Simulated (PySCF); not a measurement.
PySCF input file for ethanethiol cation (C2H6S), SMILES C(C)S (connectivity only; charge and spin as stated), charge +1, multiplicity 2, ωB97X/def2-TZVPD. Geometry optimised at TPSSh-D3(BJ)/def2-TZVP. The geometry has at least one imaginary mode, so it is a saddle point at that level. The spin state was assumed, not searched. One conformer was computed; it need not be the lowest.

```python
import numpy as np
from pyscf import gto, scf, dft, lo
from pyscf.data import radii
from pyscf.prop.polarizability import uks as pol

mol = gto.M(
    atom='''
    C     0.33040382    1.64982191    0.00000000
    C    -0.63224550    0.47716661   -0.00000000
    S     0.08554687   -1.16879314   -0.00000000
    H    -0.25887507    2.56839580   -0.00000000
    H     0.95899462    1.64986337   -0.89158379
    H     0.95899462    1.64986336    0.89158379
    H    -1.30890157    0.45375045    0.87124375
    H    -1.30890156    0.45375046   -0.87124374
    H     1.40098916   -0.83686434    0.00000000
    ''',
    basis='def2-TZVPD',
    charge=1,
    spin=1,
    max_memory=1600,
    verbose=4,
)
mf = dft.UKS(mol, xc='wb97x').density_fit(auxbasis='def2-universal-jkfit')
mf.grids.level = 3
mf.conv_tol = 1e-10
mf.max_cycle = 100
mf.kernel()
fine, coarse = mf.grids, dft.Grids(mol).set(level=1).build(with_non0tab=True)
for _ in range(3):  # follow internal instabilities
    mf.grids = coarse
    mo, _, stable, _ = mf.stability(return_status=True, nroots=4)
    mf.grids = fine
    if stable:
        break
    mf.kernel(mf.make_rdm1(mo, mf.mo_occ))
mf.analyze()

# [left out here: the lines that compute and print the populations, bond orders and multipoles]
```

Log of the run:

```
PySCF version 2.14.0

[INPUT] verbose = 4
[INPUT] num. atoms = 9
[INPUT] num. electrons = 33
[INPUT] charge = 1
[INPUT] spin (= nelec alpha-beta = 2S) = 1
[INPUT] symmetry False subgroup None
[INPUT] Mole.unit = angstrom
[INPUT] Symbol           X                Y                Z      unit          X                Y                Z       unit  Magmom
[INPUT]  1 C      0.330403820000   1.649821910000   0.000000000000 AA    0.624372730310   3.117711564207   0.000000000000 Bohr   0.0
[INPUT]  2 C     -0.632245500000   0.477166610000   0.000000000000 AA   -1.194770838489   0.901714208687   0.000000000000 Bohr   0.0
[INPUT]  3 S      0.085546870000  -1.168793140000   0.000000000000 AA    0.161660155114  -2.208698930870   0.000000000000 Bohr   0.0
[INPUT]  4 H     -0.258875070000   2.568395800000   0.000000000000 AA   -0.489202982778   4.853564641483   0.000000000000 Bohr   0.0
[INPUT]  5 H      0.958994620000   1.649863370000  -0.891583790000 AA    1.812237186731   3.117789912252  -1.684849180202 Bohr   0.0
[INPUT]  6 H      0.958994620000   1.649863360000   0.891583790000 AA    1.812237186731   3.117789893355   1.684849180202 Bohr   0.0
[INPUT]  7 H     -1.308901570000   0.453750450000   0.871243750000 AA   -2.473465491313   0.857464079398   1.646412075239 Bohr   0.0
[INPUT]  8 H     -1.308901560000   0.453750460000  -0.871243740000 AA   -2.473465472416   0.857464098295  -1.646412056342 Bohr   0.0
[INPUT]  9 H      1.400989160000  -0.836864340000   0.000000000000 AA    2.647485815884  -1.581444406015   0.000000000000 Bohr   0.0

nuclear repulsion = 107.638435287444
number of shells = 72
number of NR pGTOs = 242
number of NR cGTOs = 174
basis = def2-TZVPD
ecp = {}


[settings echo left out]
init E= -478.158090698283
  alpha nocc = 17  HOMO = -0.286763206089347  LUMO = 0.0148138982703756
  beta  nocc = 16  HOMO = -0.380323384591993  LUMO = -0.286763206089351

WARN: HOMO -0.286763206089347 >= LUMO -0.286763206089351

[...]
spin_pop of  6 H 3px       0.00002
spin_pop of  6 H 3py       0.00006
spin_pop of  6 H 3pz       0.00009
spin_pop of  7 H 1s        0.03588
spin_pop of  7 H 2s        0.00030
spin_pop of  7 H 3s        0.00010
spin_pop of  7 H 2px       0.00006
spin_pop of  7 H 2py      -0.00007
spin_pop of  7 H 2pz       0.00008
spin_pop of  7 H 3px       0.00002
spin_pop of  7 H 3py       0.00006
spin_pop of  7 H 3pz       0.00009
spin_pop of  8 H 1s       -0.02194
spin_pop of  8 H 2s        0.00010
spin_pop of  8 H 3s        0.00008
spin_pop of  8 H 2px      -0.00004
spin_pop of  8 H 2py      -0.00001
spin_pop of  8 H 2pz       0.00024
spin_pop of  8 H 3px      -0.00002
spin_pop of  8 H 3py       0.00006
spin_pop of  8 H 3pz       0.00042
 ** Mulliken Spin Density (per atom)  **
spin density of  0 C =     -0.00217
spin density of  1 C =      0.00229
spin density of  2 S =      0.94493
spin density of  3 H =     -0.00096
spin density of  4 H =      0.00199
spin density of  5 H =      0.00199
spin density of  6 H =      0.03653
spin density of  7 H =      0.03653
spin density of  8 H =     -0.02112
 ** Mulliken pop alpha/beta on meta-lowdin orthogonal AOs **
 ** Mulliken pop       alpha | beta **
pop of  0 C 1s        0.99995 | 0.99995
pop of  0 C 2s        0.50955 | 0.50982
pop of  0 C 3s        0.00098 | 0.00098
pop of  0 C 4s        0.00054 | 0.00053
pop of  0 C 5s        0.00015 | 0.00014
pop of  0 C 6s        0.00012 | 0.00012
pop of  0 C 2px       0.54483 | 0.54517
pop of  0 C 2py       0.52477 | 0.52559
pop of  0 C 2pz       0.57879 | 0.57979
pop of  0 C 3px       0.00097 | 0.00097
pop of  0 C 3py       0.00100 | 0.00099
pop of  0 C 3pz       0.00101 | 0.00097
pop of  0 C 4px       0.00015 | 0.00015
pop of  0 C 4py       0.00022 | 0.00022
pop of  0 C 4pz       0.00009 | 0.00007
pop of  0 C 3dxy      0.00090 | 0.00090
pop of  0 C 3dyz      0.00018 | 0.00016
pop of  0 C 3dz^2     0.00068 | 0.00069
pop of  0 C 3dxz      0.00074 | 0.00067
pop of  0 C 3dx2-y2    0.00013 | 0.00013
pop of  0 C 4dxy      0.00023 | 0.00023
pop of  0 C 4dyz      0.00021 | 0.00016
pop of  0 C 4dz^2     0.00015 | 0.00014
pop of  0 C 4dxz      0.00033 | 0.00034
pop of  0 C 4dx2-y2    0.00035 | 0.00035
pop of  0 C 5dxy      0.00026 | 0.00025
pop of  0 C 5dyz      0.00006 | 0.00002
pop of  0 C 5dz^2     0.00014 | 0.00014
pop of  0 C 5dxz      0.00011 | 0.00010
pop of  0 C 5dx2-y2    0.00014 | 0.00014
pop of  0 C 4f-3      0.00001 | 0.00001
pop of  0 C 4f-2      0.00001 | 0.00001
pop of  0 C 4f-1      0.00002 | 0.00002
pop of  0 C 4f+0      0.00001 | 0.00001
pop of  0 C 4f+1      0.00064 | 0.00064
pop of  0 C 4f+2      0.00003 | 0.00001
pop of  0 C 4f+3      0.00031 | 0.00032
pop of  1 C 1s        0.99996 | 0.99996
pop of  1 C 2s        0.52563 | 0.52795
pop of  1 C 3s        0.00106 | 0.00099
pop of  1 C 4s        0.00063 | 0.00062
pop of  1 C 5s        0.00019 | 0.00019
pop of  1 C 6s        0.00044 | 0.00042
pop of  1 C 2px       0.54455 | 0.55381
pop of  1 C 2py       0.45418 | 0.46756
pop of  1 C 2pz       0.58956 | 0.56386
pop of  1 C 3px       0.00109 | 0.00098
pop of  1 C 3py       0.00101 | 0.00098
pop of  1 C 3pz       0.00094 | 0.00055
pop of  1 C 4px       0.00027 | 0.00026
pop of  1 C 4py       0.00041 | 0.00042
pop of  1 C 4pz       0.00047 | 0.00032
pop of  1 C 3dxy      0.00134 | 0.00135
pop of  1 C 3dyz      0.00053 | 0.00096
pop of  1 C 3dz^2     0.00095 | 0.00092
pop of  1 C 3dxz      0.00093 | 0.00050
pop of  1 C 3dx2-y2    0.00061 | 0.00070
pop of  1 C 4dxy      0.00033 | 0.00030
pop of  1 C 4dyz      0.00026 | 0.00014
pop of  1 C 4dz^2     0.00019 | 0.00015
pop of  1 C 4dxz      0.00030 | 0.00027
pop of  1 C 4dx2-y2    0.00033 | 0.00032
pop of  1 C 5dxy      0.00042 | 0.00037
pop of  1 C 5dyz      0.00058 | 0.00016
pop of  1 C 5dz^2     0.00012 | 0.00011
pop of  1 C 5dxz      0.00010 | 0.00009
pop of  1 C 5dx2-y2    0.00043 | 0.00041
pop of  1 C 4f-3      0.00007 | 0.00007
pop of  1 C 4f-2      0.00001 | 0.00000
pop of  1 C 4f-1      0.00007 | 0.00007
pop of  1 C 4f+0      0.00004 | 0.00005
pop of  1 C 4f+1      0.00071 | 0.00065
pop of  1 C 4f+2      0.00005 | 0.00005
pop of  1 C 4f+3      0.00041 | 0.00039
pop of  2 S 1s        0.99999 | 0.99999
pop of  2 S 2s        0.99987 | 0.99986
pop of  2 S 3s        0.86946 | 0.84755
pop of  2 S 4s        0.00116 | 0.00126
pop of  2 S 5s        0.00040 | 0.00036
pop of  2 S 6s        0.00020 | 0.00020
pop of  2 S 2px       0.99994 | 0.99994
pop of  2 S 2py       0.99995 | 0.99995
pop of  2 S 2pz       0.99997 | 0.99985
pop of  2 S 3px       0.58306 | 0.56769
pop of  2 S 3py       0.68749 | 0.68344
pop of  2 S 3pz       0.98672 | 0.09127
pop of  2 S 4px       0.00789 | 0.00705
pop of  2 S 4py       0.00375 | 0.00288
pop of  2 S 4pz       0.00446 | 0.00088
pop of  2 S 5px       0.00023 | 0.00023
pop of  2 S 5py       0.00042 | 0.00039
pop of  2 S 5pz       0.00005 | 0.00005
pop of  2 S 6px       0.00005 | 0.00004
pop of  2 S 6py       0.00011 | 0.00012
pop of  2 S 6pz       0.00002 | 0.00002
pop of  2 S 7px       0.00003 | 0.00003
pop of  2 S 7py       0.00005 | 0.00005
pop of  2 S 7pz       0.00001 | 0.00001
pop of  2 S 3dxy      0.00377 | 0.00364
pop of  2 S 3dyz      0.00181 | 0.00200
pop of  2 S 3dz^2     0.00544 | 0.00430
pop of  2 S 3dxz      0.00193 | 0.00066
pop of  2 S 3dx2-y2    0.00679 | 0.00655
pop of  2 S 4dxy      0.00016 | 0.00016
pop of  2 S 4dyz      0.00054 | 0.00008
pop of  2 S 4dz^2     0.00004 | 0.00009
pop of  2 S 4dxz      0.00004 | 0.00003
pop of  2 S 4dx2-y2    0.00087 | 0.00088
pop of  2 S 5dxy      0.00024 | 0.00024
pop of  2 S 5dyz      0.00016 | 0.00006
pop of  2 S 5dz^2     0.00009 | 0.00009
pop of  2 S 5dxz      0.00006 | 0.00004
pop of  2 S 5dx2-y2    0.00024 | 0.00022
pop of  2 S 4f-3      0.00004 | 0.00004
pop of  2 S 4f-2      0.00006 | 0.00007
pop of  2 S 4f-1      0.00007 | 0.00022
pop of  2 S 4f+0      0.00001 | 0.00006
pop of  2 S 4f+1      0.00004 | 0.00022
pop of  2 S 4f+2      0.00002 | 0.00000
pop of  2 S 4f+3      0.00032 | 0.00029
pop of  3 H 1s        0.41070 | 0.41168
pop of  3 H 2s        0.00211 | 0.00211
pop of  3 H 3s        0.00134 | 0.00134
pop of  3 H 2px       0.00015 | 0.00015
pop of  3 H 2py       0.00064 | 0.00064
pop of  3 H 2pz       0.00010 | 0.00010
pop of  3 H 3px       0.00036 | 0.00036
pop of  3 H 3py       0.00013 | 0.00013
pop of  3 H 3pz       0.00039 | 0.00038
pop of  4 H 1s        0.42527 | 0.42335
pop of  4 H 2s        0.00193 | 0.00191
pop of  4 H 3s        0.00124 | 0.00124
pop of  4 H 2px       0.00032 | 0.00032
pop of  4 H 2py       0.00021 | 0.00021
pop of  4 H 2pz       0.00045 | 0.00045
pop of  4 H 3px       0.00026 | 0.00026
pop of  4 H 3py       0.00046 | 0.00044
pop of  4 H 3pz       0.00018 | 0.00017
pop of  5 H 1s        0.42527 | 0.42335
pop of  5 H 2s        0.00193 | 0.00191
pop of  5 H 3s        0.00124 | 0.00124
pop of  5 H 2px       0.00032 | 0.00032
pop of  5 H 2py       0.00021 | 0.00021
pop of  5 H 2pz       0.00045 | 0.00045
pop of  5 H 3px       0.00026 | 0.00026
pop of  5 H 3py       0.00046 | 0.00044
pop of  5 H 3pz       0.00018 | 0.00017
pop of  6 H 1s        0.41827 | 0.38239
pop of  6 H 2s        0.00245 | 0.00215
pop of  6 H 3s        0.00151 | 0.00140
pop of  6 H 2px       0.00052 | 0.00047
pop of  6 H 2py       0.00022 | 0.00029
pop of  6 H 2pz       0.00051 | 0.00043
pop of  6 H 3px       0.00034 | 0.00032
pop of  6 H 3py       0.00054 | 0.00048
pop of  6 H 3pz       0.00031 | 0.00022
pop of  7 H 1s        0.41827 | 0.38239
pop of  7 H 2s        0.00245 | 0.00215
pop of  7 H 3s        0.00151 | 0.00140
pop of  7 H 2px       0.00052 | 0.00047
pop of  7 H 2py       0.00022 | 0.00029
pop of  7 H 2pz       0.00051 | 0.00043
pop of  7 H 3px       0.00034 | 0.00032
pop of  7 H 3py       0.00054 | 0.00048
pop of  7 H 3pz       0.00031 | 0.00022
pop of  8 H 1s        0.39655 | 0.41849
pop of  8 H 2s        0.00578 | 0.00569
pop of  8 H 3s        0.00091 | 0.00083
pop of  8 H 2px       0.00288 | 0.00293
pop of  8 H 2py       0.00006 | 0.00008
pop of  8 H 2pz       0.00028 | 0.00004
pop of  8 H 3px       0.00017 | 0.00019
pop of  8 H 3py       0.00097 | 0.00090
pop of  8 H 3pz       0.00057 | 0.00015
In total            17.00000 | 16.00000
 [note: PySCF takes these on meta-Lowdin orbitals]
 ** Mulliken atomic charges   ( Nelec_alpha | Nelec_beta ) **
charge of  0C =     -0.33965  (     3.16874      3.17091 )
charge of  1C =     -0.25603  (     3.12916      3.12687 )
charge of  2S =      0.60889  (     8.16802      7.22309 )
charge of  3H =      0.16719  (     0.41592      0.41688 )
charge of  4H =      0.14134  (     0.43032      0.42834 )
charge of  5H =      0.14134  (     0.43032      0.42834 )
charge of  6H =      0.18720  (     0.42467      0.38814 )
charge of  7H =      0.18720  (     0.42467      0.38814 )
charge of  8H =      0.16253  (     0.40817      0.42930 )

WARN: System has nonzero charge 1; the dipole moment is origin-dependent.
Location of origin: [0. 0. 0.]

Dipole moment(X, Y, Z, Debye):  0.28777, -0.80331,  0.00000
Mulliken charges [-1.2206 -0.2384  0.2151  0.3358  0.3817  0.3817  0.4197  0.4197  0.3055] spin [ 5.070e-02 -1.179e-01  9.741e-01  6.000e-04 -5.500e-03 -5.500e-03
  5.770e-02  5.770e-02 -1.180e-02]
lowdin charges [-0.13   -0.5102  1.1544  0.0996  0.0919  0.0919  0.1105  0.1105 -0.0186] spin [ 4.000e-04  9.950e-02  8.142e-01 -8.000e-04  6.000e-04  6.000e-04
  2.940e-02  2.940e-02  2.670e-02]
meta_lowdin charges [-0.3396 -0.256   0.6089  0.1672  0.1413  0.1413  0.1872  0.1872  0.1625] spin [-0.0022  0.0023  0.9449 -0.001   0.002   0.002   0.0365  0.0365 -0.0211]
bond order C1-C2: Mayer 0.667, Wiberg (Lowdin) 1.433
bond order C1-S3: Mayer 0.132, Wiberg (Lowdin) 0.268
bond order C2-S3: Mayer 0.879, Wiberg (Lowdin) 1.685
bond order C1-H4: Mayer 0.941, Wiberg (Lowdin) 0.852
bond order C2-H4: Mayer -0.007, Wiberg (Lowdin) 0.171
bond order C1-H5: Mayer 0.903, Wiberg (Lowdin) 0.857
bond order C2-H5: Mayer -0.041, Wiberg (Lowdin) 0.170
bond order H4-H5: Mayer 0.056, Wiberg (Lowdin) 0.105
bond order C1-H6: Mayer 0.903, Wiberg (Lowdin) 0.857
bond order C2-H6: Mayer -0.041, Wiberg (Lowdin) 0.170
bond order H4-H6: Mayer 0.056, Wiberg (Lowdin) 0.105
bond order H5-H6: Mayer 0.048, Wiberg (Lowdin) 0.104
bond order C1-H7: Mayer 0.005, Wiberg (Lowdin) 0.143
bond order C2-H7: Mayer 0.811, Wiberg (Lowdin) 0.816
bond order S3-H7: Mayer -0.004, Wiberg (Lowdin) 0.184
bond order C1-H8: Mayer 0.005, Wiberg (Lowdin) 0.143
bond order C2-H8: Mayer 0.811, Wiberg (Lowdin) 0.816
bond order S3-H8: Mayer -0.004, Wiberg (Lowdin) 0.184
bond order C2-H9: Mayer -0.014, Wiberg (Lowdin) 0.183
bond order S3-H9: Mayer 0.873, Wiberg (Lowdin) 1.143
dipole / D [ 0.2878 -0.8033  0.    ] traceless quadrupole (Buckingham) / D A [[ 0.491  -2.8073 -0.    ]
 [-2.8073  3.9457 -0.    ]
 [-0.     -0.     -4.4367]]
ESP charges [-0.4311 -0.0497  0.3735  0.201   0.1599  0.1599  0.1747  0.1747  0.237 ]
Isotropic polarizability 40.2319259231
Polarizability anisotropy 14.3156376848
 [note: in bohr^3, from the diagonal elements only; the xy element, -3.00 in these axes, is left out, so the rotation-invariant anisotropy is larger]
```

Self-consistency was reached.

Cost: roughly 100 core-seconds.
